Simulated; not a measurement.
Steps of a relaxation of C2H3ClFN, SMILES `N=C(F)CCl` with RKS PBE0-D4/def2-TZVP.

```sh
$ dft run in.yaml --threads 2 --pin off --events-out ev --progress --plain --max-ram 4352MiB
```

```yaml
crystal:
  periodic: [false, false, false]
  atoms:
    - {symbol: N, position_ang: [0.635567, 1.066221, 1.177119]}
    - {symbol: C, position_ang: [0.460868, -0.050258, 0.625969]}
    - {symbol: F, position_ang: [1.033347, -1.155550, 1.153422]}
    - {symbol: C, position_ang: [-0.318026, -0.465391, -0.603351]}
    - {symbol: Cl, position_ang: [-1.128683, 0.914339, -1.400371]}
    - {symbol: H, position_ang: [0.127965, 1.789250, 0.640804]}
    - {symbol: H, position_ang: [0.367704, -0.943760, -1.331958]}
    - {symbol: H, position_ang: [-1.086641, -1.211950, -0.317334]}
basis:
  gaussian: {orbitals: def2-TZVP}
hamiltonian: {xc: pbe0, dispersion: d4}
relax: {f_tol: 0.005, max_steps: 150}
```

Positions (Å) and forces (eV/Å) along the path, 7 of 7 steps:

```xyz
8
step=1 energy=-18844.2345 eV
N     0.636    1.066    1.177   -0.429   -0.825   -0.842
C     0.461   -0.050    0.626    0.111    0.597    0.324
F     1.033   -1.156    1.153   -0.256    0.582   -0.215
C    -0.318   -0.465   -0.603   -0.011   -0.244   -0.074
Cl   -1.129    0.914   -1.400    0.264   -0.447    0.259
H     0.128    1.789    0.641    0.304   -0.430    0.322
H     0.368   -0.944   -1.332   -0.364    0.316    0.377
H    -1.087   -1.212   -0.317    0.382    0.452   -0.150
8
step=2 energy=-18844.2739 eV
N     0.631    1.055    1.167   -0.166   -0.121   -0.270
C     0.457   -0.048    0.621    0.065   -0.025    0.076
F     1.028   -1.144    1.148   -0.089    0.187   -0.075
C    -0.316   -0.466   -0.599   -0.056    0.047   -0.061
Cl   -1.121    0.904   -1.392    0.108   -0.200    0.103
H     0.129    1.773    0.638    0.117   -0.089    0.145
H     0.363   -0.932   -1.322   -0.102    0.079    0.122
H    -1.080   -1.199   -0.317    0.124    0.121   -0.039
8
step=3 energy=-18844.2786 eV
N     0.630    1.051    1.163   -0.032    0.003   -0.051
C     0.455   -0.048    0.617    0.016   -0.068    0.029
F     1.023   -1.141    1.144   -0.003    0.018   -0.007
C    -0.316   -0.464   -0.599   -0.034    0.087   -0.033
Cl   -1.120    0.893   -1.393    0.024   -0.033    0.026
H     0.134    1.773    0.645    0.016    0.042    0.031
H     0.361   -0.928   -1.316    0.018   -0.022   -0.007
H    -1.074   -1.194   -0.316   -0.005   -0.025    0.012
8
step=4 energy=-18844.2790 eV
N     0.629    1.051    1.162   -0.020    0.009   -0.027
C     0.453   -0.048    0.616    0.011   -0.024    0.010
F     1.022   -1.140    1.142    0.004    0.000    0.005
C    -0.317   -0.464   -0.601    0.002    0.019    0.008
Cl   -1.120    0.891   -1.392   -0.013    0.011   -0.016
H     0.137    1.781    0.651    0.012   -0.007    0.015
H     0.361   -0.931   -1.316    0.011   -0.001   -0.004
H    -1.073   -1.197   -0.317   -0.006   -0.005    0.008
8
step=5 energy=-18844.2787 eV rejected
N     0.628    1.050    1.160    0.020    0.022    0.036
C     0.454   -0.051    0.617   -0.033    0.080   -0.033
F     1.024   -1.141    1.144   -0.004   -0.008   -0.006
C    -0.317   -0.461   -0.600    0.011   -0.071    0.000
Cl   -1.121    0.892   -1.395    0.011    0.003    0.016
H     0.136    1.779    0.649    0.009   -0.019    0.008
H     0.361   -0.929   -1.314    0.000   -0.002   -0.014
H    -1.072   -1.195   -0.316   -0.013   -0.005   -0.006
8
step=6 energy=-18844.2791 eV
N     0.629    1.051    1.162   -0.001   -0.003   -0.003
C     0.453   -0.049    0.616   -0.001    0.002    0.000
F     1.022   -1.140    1.142    0.001   -0.002    0.001
C    -0.317   -0.464   -0.601    0.003   -0.005    0.003
Cl   -1.121    0.891   -1.394   -0.002    0.003   -0.002
H     0.138    1.781    0.651    0.000    0.002    0.001
H     0.361   -0.931   -1.316    0.000    0.001    0.000
H    -1.073   -1.197   -0.317    0.000    0.001    0.000
8
step=7 energy=-18844.2791 eV
N     0.629    1.051    1.162    0.000    0.000    0.000
C     0.453   -0.049    0.616   -0.001    0.000   -0.001
F     1.022   -1.140    1.142    0.000   -0.001    0.001
C    -0.317   -0.464   -0.601    0.000   -0.001    0.000
Cl   -1.121    0.891   -1.394    0.000    0.000    0.000
H     0.138    1.781    0.652    0.000    0.000    0.000
H     0.361   -0.931   -1.316    0.000    0.000    0.000
H    -1.073   -1.197   -0.317    0.000    0.000    0.000
```

Hardware: 2 threads of an Arm Neoverse V1 on a shared host. Wall time 35 s, peak host memory 0.39 GiB.
